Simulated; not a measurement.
A nudged elastic band was laid between two geometries of C2H5Si (8 atoms, charge -1, multiplicity 1).

Method: RKS PBE-D4/6-31G* in the program.

```
movable images  : 9
climbing image  : yes
spring          : 5.0 eV/Å²
optimiser       : quadratic models (default)
start path      : through a guess of the saddle point
force threshold : 0.05 eV/Å
iteration limit : 60
end points      : relaxed
```

Initial state:

```xyz
8
Properties=species:S:1:pos:R:3
C -0.855 -0.222 -1.299
C -0.311 0.730 -0.480
Si 0.490 -0.374 0.749
H -1.427 0.226 -2.172
H -0.324 1.852 -0.510
H 1.259 0.343 1.911
H 1.592 -1.283 0.240
H -0.422 -1.272 1.563
```

Final state:

```xyz
8
Properties=species:S:1:pos:R:3
C -1.395 0.403 -0.598
C -0.046 0.424 -0.824
Si 0.513 -0.402 0.717
H -1.990 0.876 -1.442
H 0.574 0.814 -1.674
H 0.215 0.308 2.024
H 2.063 -0.588 0.869
H 0.066 -1.836 0.929
```

(1) Which bonds break or form, and what moves?

(2) Give the energies along the band, and the barrier.

(3) What is the geometry of the highest image?

(4) What are the harmonic wavenumbers there?

Answers

(1) No bond is made or broken. The dihedral C1–C2–Si3–H8 goes from -63 to 63°. The two ends are copies of one structure, up to a mirror image or an exchange of like atoms.

(2) The forces met the threshold. The highest image is number 5 of 0 to 10, 0.093 eV above the ends, which have the same energy within 2 meV. A vibrational analysis at the climbing image gives one clearly imaginary mode, 112i cm⁻¹: a first-order saddle point. Limits of this set-up: an anion without diffuse functions, the dipole of an ion depends on the origin.

| image | path coordinate (Å) | energy (eV) | dihedral C1–C2–Si3–H8 (°) |
| --- | --- | --- | --- |
| 0 | 0.00 | 0.000 | -63 |
| 1 | 0.32 | 0.016 | -52 |
| 2 | 0.65 | 0.046 | -40 |
| 3 | 0.97 | 0.073 | -27 |
| 4 | 1.30 | 0.088 | -14 |
| 5 | 1.62 | 0.093 | 0 |
| 6 | 1.95 | 0.088 | 13 |
| 7 | 2.27 | 0.073 | 26 |
| 8 | 2.60 | 0.046 | 39 |
| 9 | 2.93 | 0.016 | 52 |
| 10 | 3.25 | 0.000 | 63 |

(3) 
```xyz
8
Properties=species:S:1:pos:R:3
C -1.412 -0.047 -1.113
C -0.232 0.488 -0.636
Si 0.544 -0.386 0.794
H -1.741 0.618 -1.981
H 0.324 1.399 -1.003
H 0.764 0.441 2.072
H 1.972 -0.920 0.588
H -0.219 -1.594 1.279
```

(4) 112i, 264, 400, 580, 692, 702, 903, 910, 957, 997, 1057, 1251, 1398, 1952, 1974, 2124, 2571, 2688 cm⁻¹.

Run time: 79 s on 1 thread of Arm Neoverse V2, on a shared host, peak memory 0.11 GiB.
